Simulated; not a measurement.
in.yaml

```yaml
crystal:
  periodic: [false, false, false]
  atoms:
    - {symbol: Ga, position_ang: [0.000000, 0.003546, 0.277052]}
    - {symbol: Be, position_ang: [0.000000, -0.195286, -2.008213]}
    - {symbol: H, position_ang: [0.000000, 1.500797, -1.208884]}
basis:
  gaussian: {orbitals: cc-pVDZ}
magnetization: {spin_polarized: true, initial_magnetization: 0}
correlation: {method: ccsdt_q, electrons: outside_noble_gas}
```

```sh
$ dft run in.yaml --threads 1 --pin off --events-out ev --progress --plain --max-ram 2393MiB
```

Output:

```
898 factors; integrals over basis functions are off by at most 2.5e-7 eV
mean field evaluation 1: about -52743.9210 eV, gradient 5.4e0 eV
mean field evaluation 2: about -52743.9489 eV, gradient 5.4e0 eV
mean field evaluation 4: about -52744.4842 eV, gradient 7.4e-1 eV
mean field evaluation 8: about -52744.5078 eV, gradient 3.6e-2 eV
mean field evaluation 16: about -52744.5515 eV, gradient 3.6e-1 eV
mean field evaluation 32: about -52744.7050 eV, gradient 8.0e-1 eV
mean field evaluation 64: about -52744.8936 eV, gradient 6.1e-1 eV
mean field evaluation 96: about -52744.6954 eV, gradient 1.5e0 eV
mean field evaluation 128: about -52744.8755 eV, gradient 7.4e-1 eV
mean field evaluation 160: about -52743.7141 eV, gradient 7.5e-2 eV
...
mean field -52744.92684457 eV, -1938.3403097423 hartree, gradient 1.7e-6 eV, S^2 0.732985; 11 other end points of the search recorded, 0 dependent functions left out
determinant -52744.92684457 eV, -1938.3403097423 hartree, with singles and doubles -52747.86300873 eV, -1938.4482117851 hartree
determinant -52743.71851398 eV, -1938.2959044123 hartree, with singles and doubles -52746.62003405 eV, -1938.4025333082 hartree
determinant -52742.12195788 eV, -1938.2372320580 hartree, with singles and doubles -52744.75473371 eV, -1938.3339847850 hartree
determinant -52744.50787562 eV, -1938.3249129175 hartree, with singles and doubles -52747.97026594 eV, -1938.4521534148 hartree
15 core orbitals not correlated: weight in the atoms' cores, before any rotation towards them, 1.000 or more for the frozen orbitals, at most 0.000 for the correlated occupied ones
reference -52744.92684457 eV, -1938.3403097423 hartree; 3, 3 occupied and 28, 28 virtual orbitals, 898 factors
second order -1.96915020 eV of doubles, -0.00000000 eV of singles
...
cycle  17  -3.22386475 eV  change   -2.0e-5 eV  update   1.5e-5
cycle  18  -3.22385773 eV  change    7.0e-6 eV  update   8.3e-6
cycle  19  -3.22385411 eV  change    3.6e-6 eV  update   3.5e-6
cycle  20  -3.22385482 eV  change   -7.1e-7 eV  update   1.9e-6
cycle  21  -3.22385568 eV  change   -8.5e-7 eV  update   1.1e-6
cycle  22  -3.22385663 eV  change   -9.6e-7 eV  update   6.3e-7
cycle  23  -3.22385692 eV  change   -2.9e-7 eV  update   3.8e-7
cycle  24  -3.22385723 eV  change   -3.1e-7 eV  update   2.5e-7
cycle  25  -3.22385756 eV  change   -3.3e-7 eV  update   1.4e-7
cycle  26  -3.22385766 eV  change   -9.5e-8 eV  update   8.6e-8
perturbative correction -0.01705381 eV, -0.0006267161 hartree
Total energy: -52748.16775604 eV, -1938.4594110421 hartree
```

The determinant's ⟨S²⟩ is 0.73 against 0.00 for a pure state. The T1 diagnostic is 0.150.

Ran on 1 thread of Arm Neoverse V2, shared host: 13 s wall, 0.15 GiB peak host memory.
